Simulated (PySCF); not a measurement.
Molecule: SMILES CNC(C)=S, C$_{3}$H$_{7}$NS.

Cartesian coordinates in Å; atom numbers follow the order of the lines, from 1:
```xyz
12

C     1.8464   -0.1624   -0.0932
N     0.4386    0.1285   -0.0624
C    -0.4883   -0.5555    0.6344
C    -1.8825   -0.0067    0.4823
S    -0.1648   -1.8676    1.5863
H     2.4360    0.6812    0.3007
H     2.0149   -1.0451    0.5393
H     2.1838   -0.3820   -1.1188
H     0.1134    0.9156   -0.6113
H    -2.5979   -0.6570    0.9954
H    -2.1602    0.0689   -0.5823
H    -1.9439    1.0040    0.9193
```

Geometry PBE0-D3(BJ)/def2-SVP throughout; GIAO in PySCF 2.14, gas phase, one conformer, non-relativistic; equivalent atoms averaged; functional PBE0.

For orientation, 6-31G* gives these absolute shieldings σ: C3 2.5, C1 164.0, C4 162.3, N2 127.7, S5 269.5, H9 26.65, H6/H7/H8 28.77, H10/H11/H12 29.74 ppm.

A run gave: C3 -19.6, C1 160.1, C4 156.2, N2 116.6, S5 200.0, H9 27.90, H6/H7/H8 29.31, H10/H11/H12 30.19 ppm (absolute shieldings σ).

Which basis set was used in that run?
A. STO-3G
B. cc-pVDZ
C. cc-pVTZ
D. pcSseg-0
E. def2-SVP

## Answers

D. S5 tells them apart best: pcSseg-0 gives 200.0, STO-3G gives 51.2, cc-pVDZ gives 278.1, def2-SVP gives 262.6, cc-pVTZ gives 236.0 ppm.

Wall time of the runs with 12 atoms in the input: PBE0/STO-3G NMR shielding, 2.6 s; PBE0/pcSseg-0 NMR shielding, 4.6 s; PBE0/6-31G* NMR shielding, 6.9 s; PBE0/def2-SVP NMR shielding, 8 s; PBE0/cc-pVDZ NMR shielding, 8.8 s; PBE0/cc-pVTZ NMR shielding, 27 s. They ran on one thread (processor not recorded). This isn't a like-for-like benchmark.
